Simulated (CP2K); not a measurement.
**HOF (hypofluorous acid) at PBEsol0/ccGRB-D (core potential, admm exchange BECKE88X, admm type ADMM2, ngrids 5)**

What is the energy difference between two shapes of HOF (hypofluorous acid) at PBEsol0/ccGRB-D (core potential, admm exchange BECKE88X, admm type ADMM2, ngrids 5)? 

The results are computed with CP2K 2026.2.

9 further runs of the same task are left out: 7 that didn't finish, 2 set aside as unsound or not needed. Runs told in other sessions of the task aren't counted.

### Step 1. The molecule

The species is HOF (3 atoms), meant as a singlet with charge 0. SMILES: `OF`. The shape is that of a PBE0-D4/def2-TZVP optimisation.

Bond lengths: O1–F2 1.406 Å, O1–H3 0.969 Å. Angles: F2–O1–H3 99.1°.

### Step 2. The charge distribution at PBEsol0/ccGRB-D (core potential, admm exchange BECKE88X, admm type ADMM2, ngrids 5)

Input file molecule.inp:

```
&FORCE_EVAL
  METHOD Quickstep
  &DFT
    BASIS_SET_FILE_NAME BASIS_ccGRB_UZH
    BASIS_SET_FILE_NAME BASIS_ADMM_UZH
    POTENTIAL_FILE_NAME POTENTIAL_UZH
    &QS
      METHOD GAPW_XC
      EPS_DEFAULT 1.0E-10
    &END QS
    &MGRID
      CUTOFF 320
      REL_CUTOFF 40
      NGRIDS 5
    &END MGRID
    &POISSON
      PERIODIC NONE
      POISSON_SOLVER WAVELET
    &END POISSON
    &SCF
      SCF_GUESS ATOMIC
      EPS_SCF 1.0E-07
      MAX_SCF 80
      ADDED_MOS 5
      &DIAGONALIZATION
        ALGORITHM STANDARD
      &END DIAGONALIZATION
      &MIXING
        METHOD DIRECT_P_MIXING
        ALPHA 0.4
      &END MIXING
    &END SCF
    &XC
      &XC_FUNCTIONAL
        &HYB_GGA_XC_PBE_SOL0
        &END HYB_GGA_XC_PBE_SOL0
      &END XC_FUNCTIONAL
      &HF
        FRACTION 0.25
        &SCREENING
          EPS_SCHWARZ 1.0E-09
        &END SCREENING
        &MEMORY
          MAX_MEMORY 1050
        &END MEMORY
      &END HF
    &END XC
    &AUXILIARY_DENSITY_MATRIX_METHOD
      ADMM_TYPE ADMM2
      EXCH_CORRECTION_FUNC BECKE88X
    &END AUXILIARY_DENSITY_MATRIX_METHOD
    &LOCALIZE
      METHOD CRAZY
      OPERATOR BERRY
      EPS_LOCALIZATION 1.0E-5
      &PRINT
        &WANNIER_CENTERS
          IONS+CENTERS T
          FILENAME =centres.xyz
        &END WANNIER_CENTERS
        &WANNIER_SPREADS
          FILENAME =spreads.txt
        &END WANNIER_SPREADS
      &END PRINT
    &END LOCALIZE
    &PRINT
      &MOMENTS
        PERIODIC F
        REFERENCE COM
        MAX_MOMENT 1
      &END MOMENTS
      &MO ON
        ENERGIES T
        OCCUPATION_NUMBERS T
        NDIGITS 6
        &EACH
          QS_SCF 0
        &END EACH
        ADD_LAST NUMERIC
      &END MO
      &LOWDIN ON
      &END LOWDIN
      &HIRSHFELD OFF
      &END HIRSHFELD
    &END PRINT
  &END DFT
  &SUBSYS
    &CELL
      ABC 8.8 8.8 8.8
      PERIODIC NONE
    &END CELL
    &COORD
      UNIT bohr
      O      0.8136972    -0.3974850     0.4088045
      F     -0.4193491     1.9173539    -0.0207492
      H     -0.3943669    -1.5198689    -0.3880553
    &END COORD
    &TOPOLOGY
      &CENTER_COORDINATES
      &END CENTER_COORDINATES
    &END TOPOLOGY
    &KIND O
      BASIS_SET ORB ccGRB-D-q6
      BASIS_SET AUX_FIT admm-dzp-q6
      POTENTIAL GTH-PBE0-q6
    &END KIND
    &KIND F
      BASIS_SET ORB ccGRB-D-q7
      BASIS_SET AUX_FIT admm-dzp-q7
      POTENTIAL GTH-PBE0-q7
    &END KIND
    &KIND H
      BASIS_SET ORB ccGRB-D-q1
      BASIS_SET AUX_FIT admm-dzp-q1
      POTENTIAL GTH-PBE0-q1
    &END KIND
  &END SUBSYS
  &PRINT
    &FORCES ON
    &END FORCES
  &END PRINT
&END FORCE_EVAL

&GLOBAL
  PROJECT_NAME molecule
  RUN_TYPE ENERGY_FORCE
  PRINT_LEVEL MEDIUM
&END GLOBAL
```

The run is started by

```console
$ OMP_NUM_THREADS=1 cp2k.psmp -i molecule.inp -o molecule.out
```

The log of the run:

```text
CP2K| version string:                                       CP2K version 2026.2
 CP2K| Input file name                                              molecule.inp

 GLOBAL| Basis set file name                                     BASIS_ccGRB_UZH
 GLOBAL| Potential file name                                       POTENTIAL_UZH
 GLOBAL| Coordinate file name                                      __STD_INPUT__
 GLOBAL| Method name                                                        CP2K
 GLOBAL| Project name                                                   molecule
 GLOBAL| Run type                                                   ENERGY_FORCE
 GLOBAL| FFT library                                                       FFTW3
 GLOBAL| Diagonalization library                                       ScaLAPACK
 GLOBAL| Global print level                                               MEDIUM
 GLOBAL| Total number of message passing processes                             1
 GLOBAL| Number of threads for this process                                    1
 GLOBAL| CPU model name                                                  UNKNOWN

 CELL| Volume [angstrom^3]:                                           681.472000
 CELL| Vector a [angstrom]:       8.800     0.000     0.000   |a| =     8.800000
 CELL| Vector b [angstrom]:       0.000     8.800     0.000   |b| =     8.800000
 CELL| Vector c [angstrom]:       0.000     0.000     8.800   |c| =     8.800000
 CELL| Angle (b,c), alpha [degree]:                                    90.000000
 CELL| Angle (a,c), beta  [degree]:                                    90.000000
 CELL| Angle (a,b), gamma [degree]:                                    90.000000
 CELL| Numerically orthorhombic:                                             YES
 CELL| Periodicity                                                          NONE

 GENERATE|  Preliminary Number of Bonds generated:                             0
 GENERATE|  Achieved consistency in connectivity generation.

 DFT| Spin restricted Kohn-Sham (RKS) calculation                            RKS
 DFT| Multiplicity                                                             1
 DFT| Number of spin states                                                    1
 DFT| Charge                                                                   0
 DFT| Self-interaction correction (SIC)                                       NO
 DFT| Cutoffs: density                                              1.000000E-10
 DFT|          gradient                                             1.000000E-10
 DFT|          tau                                                  1.000000E-10
 DFT|          cutoff_smoothing_range                               0.000000E+00
 DFT| XC density smoothing                                                  NONE
 DFT| XC derivatives                                                          PW

 FUNCTIONAL| HYB_GGA_XC_PBE_SOL0:
 FUNCTIONAL| {scale=1.000, spin-unpolarized}

 QS| Method:                                                             GAPW_XC
 QS| Density plane wave grid type                        NON-SPHERICAL FULLSPACE
 QS| Number of grid levels:                                                    5
 QS| Density cutoff [a.u.]:                                                160.0
 QS| Multi grid cutoff [a.u.]: 1) grid level                               160.0
 QS|                           2) grid level                                53.3
 QS|                           3) grid level                                17.8
 QS|                           4) grid level                                 5.9
 QS|                           5) grid level                                 2.0
 QS| Grid level progression factor:                                          3.0
 QS| Relative density cutoff [a.u.]:                                        20.0
 QS| Interaction thresholds: eps_pgf_orb:                                1.0E-05
 QS|                         eps_filter_matrix:                          0.0E+00
 QS|                         eps_core_charge:                            1.0E-12
 QS|                         eps_rho_gspace:                             1.0E-10
 QS|                         eps_rho_rspace:                             1.0E-10
 QS|                         eps_gvg_rspace:                             1.0E-05
 QS|                         eps_ppl:                                    1.0E-02
 QS|                         eps_ppnl:                                   1.0E-07
 QS| GAPW_XC|      One center basis from orbital basis primitives
 QS| GAPW_XC|                eps_fit:                                    1.0E-04
 QS| GAPW_XC|                eps_iso:                                    1.0E-12
 QS| GAPW_XC|                eps_svd:                                    1.0E-08
 QS| GAPW_XC|atom-r-grid: quadrature:                 GC_LOG
 QS| GAPW_XC|   atom-s-grid:  max l :                                          4

 ADMM| Specific ADMM type specified                                        ADMM2
 ADMM| Density matrix purification method                                   NONE
 ADMM| Orbital projection on ADMM basis
 ADMM| eps_filter                                                0.000000000
 ADMM| Exchange functional in correction term                            Becke88

 ATOMIC KIND INFORMATION

  1. Atomic kind: O                                     Number of atoms:       1

     Orbital Basis Set                                                ccGRB-D-q6

[... 218 lines left out ...]
  Step     Update method      Time    Convergence         Total energy    Change
[... 20 lines left out ...]
  *** SCF run converged in    17 steps ***
[... 8 lines left out ...]
  Core Hamiltonian energy:                                     30.10781212639481
  Hartree energy:                                              45.77741607666504
  Exchange-correlation energy:                                 -5.88667235005660
  Hartree-Fock Exchange energy:                                -1.75778617169334
[... 1 line left out ...]
  GAPW_XC| Exc from hard and soft atomic rho1:                 -0.61175641254052

  Total energy:                                               -40.53611168536473

 MO| EIGENVALUES AND OCCUPATION NUMBERS
 MO|
 MO|  Index      Eigenvalue [a.u.]        Eigenvalue [eV]             Occupation
 MO|      1              -1.306123             -35.541427               2.000000
 MO|      2              -1.009067             -27.458117               2.000000
 MO|      3              -0.591456             -16.094347               2.000000
[... 8 lines of this table left out ...]
 MO|     12               0.603910              16.433240               0.000000
 MO| Sum:                                                              14.000000
 MO| E(Fermi):           -0.321082 a.u.         -8.737084 eV
 MO| Band gap:            0.285342 a.u.          7.764545 eV

 !-----------------------------------------------------------------------------!
                     Mulliken Population Analysis

 #  Atom  Element  Kind  Atomic population                           Net charge
       1     O        1          6.077528                             -0.077528
       2     F        2          7.152668                             -0.152668
       3     H        3          0.769804                              0.230196
 # Total charge                             14.000000                  0.000000

 !-----------------------------------------------------------------------------!

 LOWDIN POPULATION ANALYSIS

 #  Atom  Element  Kind  Atomic population                           Net charge
       1     O        1          5.895175                              0.104825
       2     F        2          7.043492                             -0.043492
       3     H        3          1.061333                             -0.061333
 # Total charge                             14.000000                  0.000000

 ELECTRIC/MAGNETIC MOMENTS
  Reference Point [Bohr]              8.24688380      8.90857062      8.46426401
  Charges
    Electronic=    -14.00000000    Core=    14.00000000    Total=     0.00000000
  Dipoles are based on the traditional operator.
  Dipole moment [Debye]
    X= -0.9334923E+00 Y= -0.1672679E+01 Z= -0.7051306E+00  Total=      2.0411940

 LOCALIZE| The spread relative to a set of orbitals is computed
 LOCALIZE| Orbitals to be localized: All orbitals
 LOCALIZE| If fractional occupation, fully occupied MOs are those
           within occupation tolerance of       0.00000001
 LOCALIZE| Spread defined by the Berry phase operator
 LOCALIZE| Optimal unitary transformation generated by Crazy angle algorithm
 LOCALIZE| maximum angle:       0.20000000
 LOCALIZE| scaling:       1.00000000
 LOCALIZE| use diag:F

 LOCALIZATION| Spin    1 The first      7 occupied orbitals are localized,
               with energies from    -1.306123 to    -0.321082 [a.u.].

 LOCALIZATION| Computing localization properties for OCCUPIED ORBITALS. Spin:  1
    Spread Functional     sum_in -w_i ln(|z_in|^2)    sum_in w_i(1-|z_in|^2)
                          sum_in w_i(1-|z_in|^2)/n
    Initial Spread (Berry) :                24.2661693655       21.8471327350
                                             3.1210189621
 CRAZY|   Iter            value        gradient   Max. eval       limit
 CRAZY|      1 433.678839062540      0.1302E+03  0.7656E+00  0.2000E+00
 CRAZY|      2 393.520008197773      0.1702E+02  0.6265E+00  0.2000E+00
 CRAZY|      3 389.791071962326      0.9213E+01  0.2268E+00  0.2000E+00
[... 1136 lines of this table left out ...]
 CRAZY|   1140 388.942009464945      0.9940E-05  0.2704E-06  0.2000E+00
    Localization  for spin   1 converged in   1140 iterations
    Spread Functional     sum_in -w_i ln(|z_in|^2)    sum_in w_i(1-|z_in|^2)
                          sum_in w_i(1-|z_in|^2)/n
    Total Spread (Berry) :                  10.2265195800        9.8520161918
                                             1.4074308845

 ENERGY| Total FORCE_EVAL ( QS ) energy [hartree]            -40.536111685364737

 FORCES| Atomic forces [hartree/bohr]
 FORCES|   Atom     x               y               z               |f|
 FORCES|      1  2.70873447E-02  1.24043347E-02  1.65142731E-02   3.40633671E-02
 FORCES|      2 -3.65110688E-03  6.86520028E-03 -3.87338209E-03   8.68703892E-03
 FORCES|      3 -2.26008762E-02 -1.97115435E-02 -1.47721170E-02   3.34299266E-02
 FORCES| Sum     8.35361608E-04 -4.42008472E-04 -2.13122601E-03
 FORCES| Total atomic force                                       2.33137831E-03

 MEMORY| Estimated peak process memory [MiB]                                 552

 -------------------------------------------------------------------------------
 ----                             MULTIGRID INFO                            ----
 -------------------------------------------------------------------------------
 count for grid        1:           7152          cutoff [a.u.]          160.00
 count for grid        2:           3395          cutoff [a.u.]           53.33
 count for grid        3:           1041          cutoff [a.u.]           17.78
 count for grid        4:             69          cutoff [a.u.]            5.93
 count for grid        5:             10          cutoff [a.u.]            1.98
 total gridlevel count  :          11667

 -------------------------------------------------------------------------------
 -                                                                             -
 -                                T I M I N G                                  -
 -                                                                             -
 -------------------------------------------------------------------------------
 SUBROUTINE                       CALLS  ASD         SELF TIME        TOTAL TIME
                                MAXIMUM       AVERAGE  MAXIMUM  AVERAGE  MAXIMUM
 CP2K                                 1  1.0    0.025    0.025   18.057   18.057
 qs_forces                            1  2.0    0.000    0.000   17.759   17.759
 qs_energies                          1  3.0    0.000    0.000   16.832   16.832
 scf_env_do_scf                       1  4.0    0.000    0.000   16.287   16.287
 scf_env_do_scf_inner_loop           17  5.0    0.001    0.001   16.287   16.287
 rebuild_ks_matrix                   18  6.8    0.000    0.000   15.551   15.551
 qs_ks_build_kohn_sham_matrix        18  7.8    0.002    0.002   15.551   15.551
 qs_ks_update_qs_env                 17  6.0    0.000    0.000   14.626   14.626
 qs_vxc_create                       36  8.8    0.001    0.001    9.818    9.818
 xc_vxc_pw_create                    36  9.8    0.145    0.145    9.818    9.818
 fft_wrap_pw1pw2                    901 11.2    0.010    0.010    9.168    9.168
 fft_wrap_pw1pw2_160                469 12.6    0.075    0.075    8.736    8.736
 xc_rho_set_and_dset_create          36 10.8    0.426    0.426    6.319    6.319
 fft3d_s                            902 13.2    5.835    5.835    5.840    5.840
 xc_pw_derive                       216 11.8    0.002    0.002    4.484    4.484
 -------------------------------------------------------------------------------

 -------------------------------------------------------------------------------
```

It also wrote spreads.txt:

```text
7
1_0
     1      1.22507941      1.18977783
     2      1.58070135      1.52148922
     3      1.22253063      1.18674751
     4      1.82924260      1.73694970
     5      1.57897727      1.52024083
     6      1.21276756      1.17764045
     7      1.57722077      1.51917064
 Total    10.2265195800    9.8520161918
```

It took 18 s on 1 thread of Arm Neoverse V2, shared host; peak memory 0.54 GiB.

Atomic charges (e):

```tsv
atom	Mulliken	Löwdin
O1	-0.078	+0.105
F2	-0.153	-0.043
H3	+0.230	-0.061
```

(Continued in part 2 of 2.)
